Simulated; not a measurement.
A nudged elastic band was laid between two geometries of AlF2H + H2 (6 atoms, charge 0, multiplicity 1).

Computed with RKS BHLYP-D4/def2-mTZVP.

```yaml
movable_images: 7
climbing_image: yes
spring: 5.0 eV/Å²
optimiser: quadratic models (default)
start_path: through a guess of the saddle point
force_threshold: 0.05 eV/Å
iteration_limit: 60
end_points: relaxed
```

First end point:

```xyz
6
Properties=species:S:1:pos:R:3
Al -0.024 0.211 0.122
F 0.025 0.760 1.659
F 1.401 -0.041 -0.636
H -1.366 0.071 -0.634
H 0.261 -2.158 0.697
H -0.050 -1.926 1.327
```

Last end point:

```xyz
6
Properties=species:S:1:pos:R:3
Al -0.215 -0.744 -0.157
F -0.063 -0.202 1.824
F 1.357 -0.145 -0.142
H -1.317 0.224 -0.698
H -0.339 -2.300 -0.067
H 0.826 0.083 1.777
```

Task: What changes between the two ends?

Result: Bonds broken: H5–H6. Bonds formed: Al1–H5, F2–H6. AlF2H + H2 becomes AlF2H3.

Task: What energy profile does the band end with?

Result: The run converged. The highest image is number 3 of 0 to 8, 1.70 eV above the first end and 0.43 eV above the last; the last end lies 1.26 eV above the first. A vibrational analysis at the climbing image gives one clearly imaginary mode, 1033i cm⁻¹: a first-order saddle point. The orbitals stay closed-shell, which can raise the energy where a bond breaks towards radicals; this wasn't checked here.

```csv
image,path coordinate (Å),energy (eV),H5–H6 (Å),Al1–H5 (Å),F2–H6 (Å)
0,0.00,0.00,0.74,2.45,2.71
1,0.49,0.06,0.74,2.23,2.17
2,0.99,0.63,0.79,1.91,1.61
3,1.48,1.70,1.17,1.70,1.08
4,1.97,1.49,1.78,1.60,0.94
5,2.46,1.39,2.43,1.58,0.93
6,2.95,1.38,2.82,1.57,0.93
7,3.44,1.32,3.10,1.57,0.93
8,3.93,1.26,3.23,1.56,0.93
```

Task: What is the geometry of the highest image?

Result: 
```xyz
6
Properties=species:S:1:pos:R:3
Al -0.019 -0.315 -0.071
F 0.070 -0.050 1.778
F 1.436 0.094 -0.701
H -1.355 0.139 -0.715
H 0.032 -1.845 0.668
H 0.084 -1.107 1.577
```

Task: What are the harmonic wavenumbers there?

Result: 1033i, 199, 449, 503, 674, 751, 870, 1205, 1233, 1716, 2098, 2146 cm⁻¹.

Time of the run: 2.7 min on 1 thread of Arm Neoverse V1, on a shared host, peak memory 0.12 GiB.
